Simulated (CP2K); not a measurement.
# HOF (SMILES OF) at PBE/TZV2P-MOLOPT-PBE-GTH (core potential)

What is the energy change on altering one bond length of HOF at PBE/TZV2P-MOLOPT-PBE-GTH (core potential)? 

The results are computed with CP2K 2026.2.

1 further run of the same task is left out (set aside as unsound or not needed).

### 1 Starting point

HOF has 3 atoms, charge 0, and is taken as a singlet. As SMILES, `OF`. The shape is that of a PBE0-D4/def2-TZVP optimisation.

Bond lengths: O1–F2 1.406 Å, O1–H3 0.969 Å. Angles: F2–O1–H3 99.1°.

### 2 A single-point energy at PBE/TZV2P-MOLOPT-PBE-GTH (core potential)

gas.inp

```
&FORCE_EVAL
 METHOD QS
 &DFT
  BASIS_SET_FILE_NAME BASIS_MOLOPT_UZH
  POTENTIAL_FILE_NAME POTENTIAL_UZH
  CHARGE 0
  MULTIPLICITY 1
  &QS
   METHOD GPW
   EPS_DEFAULT 1.0E-10
  &END QS
  &MGRID
   CUTOFF 400
   REL_CUTOFF 50
   NGRIDS 4
  &END MGRID
  &POISSON
   PERIODIC NONE
   POISSON_SOLVER MULTIPOLE
  &END POISSON
  &SCF
   SCF_GUESS ATOMIC
   EPS_SCF 1.0E-06
   MAX_SCF 150
   ADDED_MOS 10
   &DIAGONALIZATION
    ALGORITHM STANDARD
   &END DIAGONALIZATION
   &MIXING
    METHOD DIRECT_P_MIXING
    ALPHA 0.4
   &END MIXING
  &END SCF
  &XC
   &XC_FUNCTIONAL PBE
   &END XC_FUNCTIONAL
  &END XC
  &PRINT
   &MOMENTS
    PERIODIC F
    REFERENCE COM
    MAX_MOMENT 1
   &END MOMENTS
   &MO ON
    ENERGIES T
    OCCUPATION_NUMBERS T
    NDIGITS 6
    &EACH
     QS_SCF 0
    &END EACH
    ADD_LAST NUMERIC
   &END MO
   &HIRSHFELD OFF
   &END HIRSHFELD
  &END PRINT
 &END DFT
 &SUBSYS
  &CELL
   ABC [angstrom] 7.7 8.8 7.4
   PERIODIC NONE
  &END CELL
  &COORD
   O      0.430590    -0.210340     0.216330
   F     -0.221910     1.014620    -0.010980
   H     -0.208690    -0.804280    -0.205350
  &END COORD
  &TOPOLOGY
   &CENTER_COORDINATES
   &END CENTER_COORDINATES
  &END TOPOLOGY
  &KIND O
   BASIS_SET TZV2P-MOLOPT-PBE-GTH-q6
   POTENTIAL GTH-PBE-q6
  &END KIND
  &KIND F
   BASIS_SET TZV2P-MOLOPT-PBE-GTH-q7
   POTENTIAL GTH-PBE-q7
  &END KIND
  &KIND H
   BASIS_SET TZV2P-MOLOPT-PBE-GTH-q1
   POTENTIAL GTH-PBE-q1
  &END KIND
 &END SUBSYS
&END FORCE_EVAL
&GLOBAL
 PROJECT gas
 RUN_TYPE ENERGY
 PRINT_LEVEL MEDIUM
&END GLOBAL
```

Command:

```bash
$ OMP_NUM_THREADS=1 cp2k.psmp -i gas.inp -o gas.out
```

Log:

```text
CP2K| version string:                                       CP2K version 2026.2
 CP2K| Input file name                                                   gas.inp

 GLOBAL| Basis set file name                                    BASIS_MOLOPT_UZH
 GLOBAL| Potential file name                                       POTENTIAL_UZH
 GLOBAL| Coordinate file name                                      __STD_INPUT__
 GLOBAL| Method name                                                        CP2K
 GLOBAL| Project name                                                        gas
 GLOBAL| Run type                                                         ENERGY
 GLOBAL| FFT library                                                       FFTW3
 GLOBAL| Diagonalization library                                       ScaLAPACK
 GLOBAL| Global print level                                               MEDIUM
 GLOBAL| Total number of message passing processes                             1
 GLOBAL| Number of threads for this process                                    1
 GLOBAL| CPU model name                                                  UNKNOWN

 CELL| Volume [angstrom^3]:                                           501.424000
 CELL| Vector a [angstrom]:       7.700     0.000     0.000   |a| =     7.700000
 CELL| Vector b [angstrom]:       0.000     8.800     0.000   |b| =     8.800000
 CELL| Vector c [angstrom]:       0.000     0.000     7.400   |c| =     7.400000
 CELL| Angle (b,c), alpha [degree]:                                    90.000000
 CELL| Angle (a,c), beta  [degree]:                                    90.000000
 CELL| Angle (a,b), gamma [degree]:                                    90.000000
 CELL| Numerically orthorhombic:                                             YES
 CELL| Periodicity                                                          NONE

 GENERATE|  Preliminary Number of Bonds generated:                             0
 GENERATE|  Achieved consistency in connectivity generation.

 PW_GRID| Information for grid number                                          1
 PW_GRID| Cutoff [a.u.]                                                     41.1
 PW_GRID| spherical cutoff:                                                   NO
 PW_GRID|   Bounds   1              0      49                Points:          50
 PW_GRID|   Bounds   2              0      49                Points:          50
 PW_GRID|   Bounds   3              0      49                Points:          50
 PW_GRID| Volume element (a.u.^3)  0.2707E-01     Volume (a.u.^3)      3383.7769
 PW_GRID| Grid span                                                    HALFSPACE

 DFT| Spin restricted Kohn-Sham (RKS) calculation                            RKS
 DFT| Multiplicity                                                             1
 DFT| Number of spin states                                                    1
 DFT| Charge                                                                   0
 DFT| Self-interaction correction (SIC)                                       NO
 DFT| Cutoffs: density                                              1.000000E-10
 DFT|          gradient                                             1.000000E-10
 DFT|          tau                                                  1.000000E-10
 DFT|          cutoff_smoothing_range                               0.000000E+00
 DFT| XC density smoothing                                                  NONE
 DFT| XC derivatives                                                          PW

 FUNCTIONAL| PBE:

 QS| Method:                                                                 GPW
 QS| Density plane wave grid type                        NON-SPHERICAL FULLSPACE
 QS| Number of grid levels:                                                    4
 QS| Density cutoff [a.u.]:                                                200.0
 QS| Multi grid cutoff [a.u.]: 1) grid level                               200.0
 QS|                           2) grid level                                66.7
 QS|                           3) grid level                                22.2
 QS|                           4) grid level                                 7.4
 QS| Grid level progression factor:                                          3.0
 QS| Relative density cutoff [a.u.]:                                        25.0
 QS| Interaction thresholds: eps_pgf_orb:                                1.0E-05
 QS|                         eps_filter_matrix:                          0.0E+00
 QS|                         eps_core_charge:                            1.0E-12
 QS|                         eps_rho_gspace:                             1.0E-10
 QS|                         eps_rho_rspace:                             1.0E-10
 QS|                         eps_gvg_rspace:                             1.0E-05
 QS|                         eps_ppl:                                    1.0E-02
 QS|                         eps_ppnl:                                   1.0E-07

 ATOMIC KIND INFORMATION

  1. Atomic kind: O                                     Number of atoms:       1

     Orbital Basis Set                                   TZV2P-MOLOPT-PBE-GTH-q6

       Number of orbital shell sets:                                           1
       Number of orbital shells:                                               9
       Number of primitive Cartesian functions:                                5
[... 151 lines left out ...]
                  Iteration          Convergence                     Energy [au]
[... 8 lines left out ...]
 Energy components [Hartree]           Total Energy ::          -15.655143728266
                                        Band Energy ::           -3.002138986161
                                     Kinetic Energy ::           11.764067744793
                                   Potential Energy ::          -27.419211473059
[... 1 line left out ...]
                                        Core Energy ::          -26.135412074763
                                          XC Energy ::           -3.153998435018
                                     Coulomb Energy ::           13.634266781516
                       Total Pseudopotential Energy ::          -37.934831757086
                       Local Pseudopotential Energy ::          -39.243587898829
                    Nonlocal Pseudopotential Energy ::            1.308756141743
[... 21 lines left out ...]
                  Iteration          Convergence                     Energy [au]
[... 8 lines left out ...]
 Energy components [Hartree]           Total Energy ::          -23.937036768126
                                        Band Energy ::           -4.156437176315
                                     Kinetic Energy ::           18.798322236864
                                   Potential Energy ::          -42.735359004990
[... 1 line left out ...]
                                        Core Energy ::          -40.720246002655
                                          XC Energy ::           -4.362239295788
                                     Coulomb Energy ::           21.145448530316
                       Total Pseudopotential Energy ::          -59.552953845001
                       Local Pseudopotential Energy ::          -61.256534641163
                    Nonlocal Pseudopotential Energy ::            1.703580796162
[... 20 lines left out ...]
                  Iteration          Convergence                     Energy [au]
[... 6 lines left out ...]
 Energy components [Hartree]           Total Energy ::           -0.424114007691
                                        Band Energy ::           -0.198799540676
                                     Kinetic Energy ::            0.462903625467
                                   Potential Energy ::           -0.887017633158
[... 1 line left out ...]
                                        Core Energy ::           -0.479182004469
                                          XC Energy ::           -0.244447840446
                                     Coulomb Energy ::            0.299515837225
                       Total Pseudopotential Energy ::           -0.960851778720
                       Local Pseudopotential Energy ::           -0.960851778720
                    Nonlocal Pseudopotential Energy ::            0.000000000000
[... 15 lines left out ...]
 Number of orbital functions:                                                 72
 Number of independent orbital functions:                                     72

 SCF WAVEFUNCTION OPTIMIZATION

  Step     Update method      Time    Convergence         Total energy    Change
  ------------------------------------------------------------------------------
  Decoupling Energy:                                               0.0000012293
     1 P_Mix/Diag. 0.40E+00    0.4     0.62742317       -40.7452807553 -4.07E+01
  Decoupling Energy:                                               0.0000646275
     2 P_Mix/Diag. 0.40E+00    0.4     0.43068762       -40.7493575520 -4.08E-03
  Decoupling Energy:                                               0.0001324483
     3 P_Mix/Diag. 0.40E+00    0.4     0.25086663       -40.7476473286  1.71E-03
  Decoupling Energy:                                               0.0001758651
     4 P_Mix/Diag. 0.40E+00    0.4     0.15368626       -40.7457459597  1.90E-03
  Decoupling Energy:                                               0.0002041535
     5 P_Mix/Diag. 0.40E+00    0.4     0.09126470       -40.7443760634  1.37E-03
  Decoupling Energy:                                               0.0002205001
     6 DIIS/Diag.  0.47E-02    0.4     0.05548685       -40.7434906322  8.85E-04
  Decoupling Energy:                                               0.0002448678
     7 DIIS/Diag.  0.62E-03    0.4     0.00103564       -40.7421022112  1.39E-03
  Decoupling Energy:                                               0.0002447453
     8 DIIS/Diag.  0.11E-02    0.4     0.00072450       -40.7421017058  5.05E-07
  Decoupling Energy:                                               0.0002448642
     9 DIIS/Diag.  0.85E-04    0.4     0.00005223       -40.7421024083 -7.02E-07
  Decoupling Energy:                                               0.0002448227
    10 DIIS/Diag.  0.17E-04    0.4     0.00001622       -40.7421024115 -3.21E-09
  Decoupling Energy:                                               0.0002448414
    11 DIIS/Diag.  0.21E-04    0.4     0.00000952       -40.7421024115 -2.10E-11
  Decoupling Energy:                                               0.0002448401
    12 DIIS/Diag.  0.16E-05    0.4     0.00000230       -40.7421024117 -1.36E-10
  Decoupling Energy:                                               0.0002448383
    13 DIIS/Diag.  0.90E-06    0.4     0.00000062       -40.7421024117 -8.67E-13

  *** SCF run converged in    13 steps ***

  Electronic density on regular grids:        -13.9999999248        0.0000000752
  Core density on regular grids:               13.9999999997       -0.0000000003
  Total charge density on r-space grids:        0.0000000749
  Total charge density g-space grids:           0.0000000749

  Overlap energy of the core charge distribution:               0.00000002285376
  Self energy of the core charge distribution:               -107.30124978911354
  Core Hamiltonian energy:                                     30.24603728796249
  Hartree energy:                                              44.73735392622532
  Exchange-correlation energy:                                 -8.42424385960849

  Total energy:                                               -40.74210241168046

 MO| EIGENVALUES AND OCCUPATION NUMBERS
 MO|
 MO|  Index      Eigenvalue [a.u.]        Eigenvalue [eV]             Occupation
 MO|      1              -1.167856             -31.778972               2.000000
 MO|      2              -0.894700             -24.346036               2.000000
 MO|      3              -0.530773             -14.443076               2.000000
[... 13 lines of this table left out ...]
 MO|     17               0.337510               9.184116               0.000000
 MO| Sum:                                                              14.000000
 MO| E(Fermi):           -0.263528 a.u.         -7.170972 eV
 MO| Band gap:            0.162239 a.u.          4.414738 eV

 !-----------------------------------------------------------------------------!
                     Mulliken Population Analysis

 #  Atom  Element  Kind  Atomic population                           Net charge
       1     O        1          6.008371                             -0.008371
       2     F        2          7.145804                             -0.145804
       3     H        3          0.845824                              0.154176
 # Total charge                             14.000000                 -0.000000

 !-----------------------------------------------------------------------------!

 ELECTRIC/MAGNETIC MOMENTS
  Reference Point [Bohr]              7.20753443      8.90857063      7.14145571
  Charges
    Electronic=    -14.00000000    Core=    14.00000000    Total=    -0.00000000
  Dipoles are based on the traditional operator.
  Dipole moment [Debye]
    X= -0.8454602E+00 Y= -0.1490676E+01 Z= -0.6380808E+00  Total=      1.8286787

 ENERGY| Total FORCE_EVAL ( QS ) energy [hartree]            -40.742102411680463

 MEMORY| Estimated peak process memory [MiB]                                 471

 -------------------------------------------------------------------------------
 ----                             MULTIGRID INFO                            ----
 -------------------------------------------------------------------------------
 count for grid        1:          36652          cutoff [a.u.]          200.00
 count for grid        2:          11971          cutoff [a.u.]           66.67
 count for grid        3:           8470          cutoff [a.u.]           22.22
 count for grid        4:           1133          cutoff [a.u.]            7.41
 total gridlevel count  :          58226

 -------------------------------------------------------------------------------
 -                                                                             -
 -                                T I M I N G                                  -
 -                                                                             -
 -------------------------------------------------------------------------------
 SUBROUTINE                       CALLS  ASD         SELF TIME        TOTAL TIME
                                MAXIMUM       AVERAGE  MAXIMUM  AVERAGE  MAXIMUM
 CP2K                                 1  1.0    0.054    0.054    6.198    6.198
 qs_energies                          1  2.0    0.000    0.000    5.961    5.961
 scf_env_do_scf                       1  3.0    0.000    0.000    5.825    5.825
 scf_env_do_scf_inner_loop           13  4.0    0.001    0.001    5.825    5.825
 qs_ks_update_qs_env                 13  5.0    0.000    0.000    5.055    5.055
 rebuild_ks_matrix                   13  6.0    0.000    0.000    5.054    5.054
 qs_ks_build_kohn_sham_matrix        13  7.0    0.001    0.001    5.054    5.054
 qs_vxc_create                       13  8.0    0.000    0.000    4.018    4.018
 xc_vxc_pw_create                    13  9.0    0.053    0.053    4.018    4.018
 fft_wrap_pw1pw2                    227 10.3    0.003    0.003    3.108    3.108
 fft_wrap_pw1pw2_200                146 11.7    0.032    0.032    3.012    3.012
 xc_rho_set_and_dset_create          13 10.0    0.037    0.037    2.636    2.636
 fft3d_s                            228 12.2    1.972    1.972    1.980    1.980
 xc_functional_eval                  13 11.0    0.000    0.000    1.847    1.847
 pbe_lda_eval                        13 12.0    1.847    1.847    1.847    1.847
 -------------------------------------------------------------------------------

 -------------------------------------------------------------------------------
```

Wall time 6.6 s (1 thread of Arm Neoverse V2, shared host); peak memory 0.46 GiB.

[end of part 1 of 2]
